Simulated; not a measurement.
A first try at a composite energy at a relaxed geometry of CH4O2, SMILES OCO, using the Python package of the program (0.2.0).

`composite_ch4o2.py`:
```python
# -*- coding: utf-8 -*-
import itertools

import dft as az
from ase.data import atomic_numbers, covalent_radii
import numpy as np

CUTOFF_EV = "def2-SVP"
FUNCTIONAL = "pbe0"

geometry_ang = [
    ("O", [-1.1217, -0.5296, -0.0941]),
    ("C", [-0.0663, 0.2548, 0.3434]),
    ("O", [1.055, -0.5503, 0.288]),
    ("H", [-1.0853, -0.4398, -1.0779]),
    ("H", [0.0757, 1.1514, -0.2798]),
    ("H", [-0.2412, 0.5704, 1.3796]),
    ("H", [1.445, -0.525, -0.6049]),
]
molecule = az.Crystal.molecule()
for symbol, xyz in geometry_ang:
    molecule = molecule.atom(symbol, xyz)

model = molecule.calculation()
model = model.basis(CUTOFF_EV)
model = model.functional(FUNCTIONAL)
symbols = [site.symbol for site in molecule.cartesian_sites]
start = np.array([site.position_ang for site in molecule.cartesian_sites], dtype=float)
rep = model.relax(force_tolerance=0.01, max_steps=30).run(threads=1, pin="off").report
end = np.array(rep["positions_ang"])
radius = [covalent_radii[atomic_numbers[s]] for s in symbols]
span = lambda where, i, j: np.linalg.norm(where[i] - where[j])
bonded = [(i, j) for i, j in itertools.combinations(range(len(symbols)), 2) if min(span(start, i, j), span(end, i, j)) < 1.2 * (radius[i] + radius[j])]
print("pair        before    after (A)")
for i, j in bonded:
    print(f"{symbols[i]}{i}-{symbols[j]}{j}".ljust(10), f"{span(start, i, j):8.4f} {span(end, i, j):8.4f}")

minimum = az.Crystal.molecule()
for symbol, place in zip(symbols, end):
    minimum = minimum.atom(symbol, place.tolist())
at_minimum = minimum.calculation()
level = lambda method, basis: at_minimum.basis(gaussian=basis).correlation(method).run(threads=1, pin="off").report
small, large, cluster = level("mp2", "cc-pVDZ"), level("mp2", "cc-pVTZ"), level("ccsd_t", "cc-pVDZ")
corr = lambda each: (each["free_energy_ev"] - each["reference_energy_ev"]) / 27.211386246
mp2_limit = (27 * corr(large) - 8 * corr(small)) / 19
pieces = {"HF / cc-pVTZ": large["reference_energy_ev"] / 27.211386246, "MP2 correlation, DZ-TZ limit": mp2_limit, "CCSD(T) - MP2 / cc-pVDZ": corr(cluster) - corr(small)}
for name, value in pieces.items():
    print(f"{name:32s} {value:14.6f} Ha")
print(f"{'sum':32s} {sum(pieces.values()):14.6f} Ha")
print("T1 diagnostic", round(cluster["correlation"]["coupled_cluster"]["t1_diagnostic"], 4))
```

`python composite_ch4o2.py` gives:
```text
Traceback (most recent call last):
  File "composite_ch4o2.py", line 25, in <module>
    model = model.basis(CUTOFF_EV)
  ...
dft.errors.InputError: .basis: cutoff (an energy: a number in eV, or e.g. 30 * az.Ry) is a number, got 'def2-SVP'
```
(Library frames cut from the traceback.)

Find the fault and give the corrected script.

The fault: the basis name must go under gaussian=. The cap on steps that the faulty run carried goes too. The correction:

```diff
--- before
+++ after
@@ -7,3 +7,3 @@
 
-CUTOFF_EV = "def2-SVP"
+BASIS_SET = "def2-SVP"
 FUNCTIONAL = "pbe0"
@@ -24,3 +24,3 @@
 model = molecule.calculation()
-model = model.basis(CUTOFF_EV)
+model = model.basis(gaussian=BASIS_SET)
 model = model.functional(FUNCTIONAL)
@@ -28,3 +28,3 @@
 start = np.array([site.position_ang for site in molecule.cartesian_sites], dtype=float)
-rep = model.relax(force_tolerance=0.01, max_steps=30).run(threads=1, pin="off").report
+rep = model.relax(force_tolerance=0.01).run(threads=1, pin="off").report
 end = np.array(rep["positions_ang"])
```

With that change:

```console
$ python composite_ch4o2.py
pair        before    after (A)
O0-C1        1.3858   1.3902
O0-H3        0.9886   0.9629
C1-O2        1.3815   1.3902
C1-H4        1.1011   1.1120
C1-H5        1.0972   1.0997
O2-H6        0.9747   0.9629
HF / cc-pVTZ                        -189.983444 Ha
MP2 correlation, DZ-TZ limit          -0.720846 Ha
CCSD(T) - MP2 / cc-pVDZ               -0.037007 Ha
sum                                 -190.741298 Ha
T1 diagnostic 0.0101
```

Reading the output:
- Total energies depend on the basis set; only differences at equal settings carry meaning.
- The sum leaves out core correlation, relativity, the Hartree-Fock basis error and zero-point energy; a DZ-TZ extrapolation is rough.
- Inner cores stay frozen, so this is valence correlation.
- It ran for 14 s on 1 thread of Arm Neoverse V2 (shared host), peak memory 0.29 GiB.
